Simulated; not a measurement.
Geometry (Å), basis def2-TZVPD:
```xyz
4

O      0.06462     0.00158     0.02701
H      0.00179     0.80279    -0.53584
H      0.01908    -0.83637    -0.48138
H     -0.53784     0.02095     0.80118
```

Output of a run of the program:

```
Functional definition: PBE-QIDH
integrals: 0.02 GiB planned
485 factors; integrals over basis functions are off by at most 1.3e-3 eV
mean field: 0.12 GiB planned
mean field evaluation 1: about -2075.1903 eV, gradient 7.5e1 eV
mean field evaluation 2: about -2075.1905 eV, gradient 7.5e1 eV
mean field evaluation 4: about -2083.1159 eV, gradient 1.9e0 eV
mean field evaluation 8: about -2083.1245 eV, gradient 3.3e-2 eV
mean field evaluation 16: about -2083.1245 eV, gradient 2.2e-6 eV
mean field -2083.12450652 eV, -76.5534136223 hartree, gradient 2.2e-6 eV, S^2 0.000000; 0 other end points of the search recorded, 0 dependent functions left out
1 core orbitals not correlated
reference -2083.12451309 eV, -76.5534138636 hartree; 4, 4 occupied and 62, 62 virtual orbitals, 485 factors
second order -7.49882813 eV of doubles, -0.00000000 eV of singles
Total energy: -2085.62412247 eV, -76.6452728139 hartree
```

Q: Write an input that produces this run.

A: One answer among several that fit: 
Input:
```yaml
crystal:
  periodic: [false, false, false]
  atoms:
    - {symbol: O, position_ang: [0.06462128, 0.00157913, 0.02700513]}
    - {symbol: H, position_ang: [0.00178962, 0.80279151, -0.53584283]}
    - {symbol: H, position_ang: [0.01908461, -0.83637053, -0.48137831]}
    - {symbol: H, position_ang: [-0.53784446, 0.02094599, 0.80118010]}
basis:
  gaussian:
    orbitals: def2-TZVPD
hamiltonian:
  xc: {name: PBE-QIDH}
total_charge: 1
magnetization: {spin_polarized: false}
correlation: {electrons: outside_noble_gas}
```
